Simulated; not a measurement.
**CHB (singlet): the correlation ladder at distance B1–H3 = 1.080 Å, 6-31G**

An exercise on one series of results from a longer session: the logs are not shown, and one member is left open.

Program: an electronic-structure code, Gaussian basis. Level of theory: 6-31G, core rule «outside noble gas», up to 2 orbitals frozen. These are calculated values, not measurements.

The runs, in order: UHF; CCSD(T) on RHF; CCSD(T) on UHF; BCCD(T) on RHF; CISD; CCSDT(Q) on RHF; CCSDT(Q) on UHF; CISDTQ; CCSDTQ on RHF; CCSDTQ on UHF; CASSCF and MRCISD+Q, 2 electrons in 2 orbitals; CASSCF and NEVPT2, 2 electrons in 2 orbitals; CASSCF and MRCISD+Q, 8 electrons in 9 orbitals; CASSCF and NEVPT2, 8 electrons in 9 orbitals; Full CI; Full CI in the symmetry of the determinant.

18 further runs of the same task are left out: 3 for a known fault of the program, 11 that didn't finish, 4 set aside as unsound or not needed.

## What is computed

The geometry derives from a PBE0/def2-TZVP stationary point (not a proven minimum). One bond is set to the value named and the two fragments are kept rigid.

3 atoms, charge 0, spin multiplicity 1.

Atoms are counted from 1 here; the program's logs count them from 0.

Bond lengths: B1–C2 1.464 Å, B1–H3 1.080 Å. Angles: C2–B1–H3 180.0°.

The first run:

Input file in.yaml:

```yaml
crystal:
  periodic: [false, false, false]
  atoms:
    - {symbol: B, position_ang: [0.000000, 0.000000, 0.128052]}
    - {symbol: C, position_ang: [0.000000, 0.000000, -1.336105]}
    - {symbol: H, position_ang: [0.000000, 0.000000, 1.208052]}
basis:
  gaussian: {orbitals: 6-31G}
magnetization: {spin_polarized: true, initial_magnetization: 0}
hamiltonian: {xc: hf}
output: {orbitals: {seedname: orbitals}}
```

On the command line:

```
> dft run in.yaml --threads 1 --pin off --events-out ev --progress --plain --max-ram 2393MiB
```

Steps of the session up to this table: UHF; CCSD(T) on RHF; CCSD(T) on UHF; BCCD(T) on RHF; CISD; CCSDT(Q) on RHF; CCSDT(Q) on UHF; CISDTQ; CCSDTQ on RHF; CCSDTQ on UHF; CASSCF and MRCISD+Q, 2 electrons in 2 orbitals; CASSCF and NEVPT2, 2 electrons in 2 orbitals; CASSCF and MRCISD+Q, 8 electrons in 9 orbitals; CASSCF and NEVPT2, 8 electrons in 9 orbitals; Full CI; Full CI in the symmetry of the determinant.

One of the session's tables, all rows but one given; the rest of the session is left out.

| method | from FCI (meV) |
| --- | --- |
| RHF | +3910.5 |
| RMP2 | +1034.5 |
| CISD | +449.2 |
| RCCSD | +213.7 |
| RCCSD(T) | +100.0 |
| BCCD(T) | +101.6 |
| RCCSDT | +58.5 |
| CISDTQ | +43.7 |
| RCCSDT(Q) | ? |
| RCCSDTQ | +3.1 |
| CASSCF valence | +1051.6 |
| NEVPT2 valence | +296.5 |
| MRCISD valence | +24.2 |
| MRCISD+Q valence | +3.1 |
| FCI | 0 |

Estimate the missing values for RCCSDT(Q).

As computed: from FCI (meV): +25.7. In the column «from FCI (meV)» it lies between MRCISD valence (+24.2) and CISDTQ (+43.7).

Among the levels timed on like hardware and quicker than the yardstick, those that no quicker one beats, quickest first: RCCSD(T) (0.24 s, +100.0 meV); RCCSDT(Q) (1.1 s, +25.7 meV); MRCISD+Q valence (5.5 s, +3.1 meV).

Not comparable, so not listed: CASSCF and MRCISD+Q, 2 electrons in 2 orbitals (they don't share determinant, frozen orbitals or solution with the rows shown, or repeat one).

To keep in mind: The report flags that the cluster equations may have other roots. The yardstick is full CI for this spin, exact in this basis with these frozen cores. Left out of the table: CASSCF pair, NEVPT2 pair (the active space lost an orbital or holds another state than full CI finds). Left out of the table: UHF, UMP2, UCCSD, UCCSD(T), UCCSDT, UCCSDT(Q), UCCSDTQ (another determinant or state than the rows shown). The program flags RCCSDTQ as in doubt, so those rows may rest on another solution; read them beside their warnings. With 2.0 effectively unpaired electrons against 0 the state is strongly multireference. Of the multireference levels listed MRCISD+Q valence comes nearest in total energy (+3.1 meV), which doesn't show that its space is the better one. Warnings in the runs' records: large difference, other roots, passed over end.

Run times: 16 timed runs behind this (inputs of 3 atoms) took 0.21 to 37 s of wall time each (median 1.4 s), on one thread of Arm Neoverse V2. Among them: BCCD(T)/6-31G, 0.3 s; CCSD(T)/6-31G (2 runs), 0.24 to 1.5 s each; CCSDT(Q)/6-31G (2 runs), 1.1 to 3.5 s each; CCSDTQ/6-31G (2 runs), 6.5 to 37 s each. This isn't a like-for-like benchmark. The hosts were shared with other jobs. The program was a development build.
